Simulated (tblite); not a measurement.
C₅H₈N (doublet state).
Z-matrix (Å and degrees, GFN2-xTB geometry), rows numbered from 1:
```
N 
C   1  1.2905
C   2  1.3967  1  123.28
C   3  1.4782  2  112.01  1   179.94
C   4  1.5376  3  104.18  2    14.38
C   2  1.5211  1  128.26  3   178.86
H   1  1.0176  2  114.03  3  -178.92
H   3  1.0739  2  123.93  1     1.76
H   4  1.0927  3  112.44  2   137.15
H   4  1.0979  3  109.82  2  -104.42
H   5  1.0912  4  109.34  3    94.11
H   5  1.0892  4  112.37  3  -145.91
H   6  1.0935  2  108.60  1   -76.13
H   6  1.0903  2  111.98  1    42.93
```

Calculated harmonic vibrations of the isolated species, GFN2-xTB (tblite), most abundant isotopes, no scaling. The method is semi-empirical: single wavenumbers can be off by several per cent or more. One conformer, not necessarily the lowest. Open shells enter through the occupations alone, without spin polarisation, and single modes of such species can be off by tens of per cent.

Harmonic wavenumbers (cm⁻¹): 128.9, 196.6, 398.7, 463.1, 582.5, 612.2, 641.9, 715.9, 814.7, 863.4, 915.0, 967.5, 1000.1, 1021.4, 1082.8, 1093.5, 1102.0, 1178.7, 1184.4, 1250.3, 1272.3, 1282.6, 1319.2, 1399.4, 1444.0, 1462.6, 1494.0, 1534.5, 2882.5, 2954.1, 2959.8, 2986.9, 2997.4, 3008.2, 3147.4, 3343.0.

A = 7179, B = 3396, C = 2435 MHz; mass 82.066 u (most abundant isotopes); point group C1, symmetry number 1; spin multiplicity 2.

Q: What is the zero-point energy?

A: Half the sum of the wavenumbers: 25851 cm⁻¹ = 73.91 kcal/mol.

Q: Give the ideal-gas entropy at 273.15 K and 1 bar in the rigid-rotor, harmonic-oscillator model (classical rotation).

A: Translation 38.72, rotation 25.83, vibration 8.40, spin (R ln 2) 1.38: S = 74.3 cal/(mol K).

Q: And Cp and H(273.15 K) − H(0)?

A: Cp = 21.51 cal/(mol K), of which vibrations give 13.56 (their classical limit is 36 R = 71.5); H(273.15 K) − H(0) = 3.61 kcal/mol without the zero-point energy, 1.44 from vibrations.

Q: Which modes carry the vibrational entropy at 273.15 K?

A: 128.9 cm⁻¹: 2.79; 196.6 cm⁻¹: 2.00; 398.7 cm⁻¹: 0.84; 463.1 cm⁻¹: 0.64; 582.5 cm⁻¹: 0.39; 612.2 cm⁻¹: 0.35 cal/(mol K); the other 30 give 1.38 together.

Q: How do the functions run with temperature in this model?

A: 
| T (K) | S (cal/(mol K)) | Cp (cal/(mol K)) | H − H(0) (kcal/mol) | G − H(0) (kcal/mol) | ln q(vib) |
| --- | --- | --- | --- | --- | --- |
| 100 | 59.5 | 10.9 | 0.90 | -5.05 | 0.24 |
| 200 | 68.5 | 16.1 | 2.24 | -11.47 | 0.93 |
| 300 | 76.5 | 23.6 | 4.21 | -18.72 | 1.85 |
| 500 | 92.1 | 38.3 | 10.48 | -35.59 | 4.22 |
| 800 | 113.5 | 52.4 | 24.29 | -66.52 | 8.36 |
| 1000 | 125.9 | 58.4 | 35.40 | -90.48 | 11.16 |

q(vib) and H(0) count from the zero-point level.

Q: What must be added to the electronic energy to get the Gibbs energy at 273.15 K and 1 bar?

A: ZPE + [H(273.15 K) − H(0)] − T·S = 73.91 + 3.61 − 20.30 = 57.22 kcal/mol.

Q: Blend soft modes into free rotors: weight 1/[1 + (100 cm⁻¹/ν̃)⁴] for the oscillator and the rest for a rotor with moment μB/(μ + B), μ = h/(8π²ν), B = 10⁻⁴⁴ kg m². What vibrational entropy results?

A: 8.34 cal/(mol K) in place of 8.40, which changes −T·S at 273.15 K by +0.02 kcal/mol.

Hindered rotation and anharmonicity are outside this model. Other conformers, if any are populated, would add a mixing term that is left out. The structure is chiral; the term R ln 2 for an equal mix with its mirror image is left out.

On one thread of an Arm Neoverse V1, shared host, this took 0.27 s wall. This covers the Hessian and the dipole derivatives.
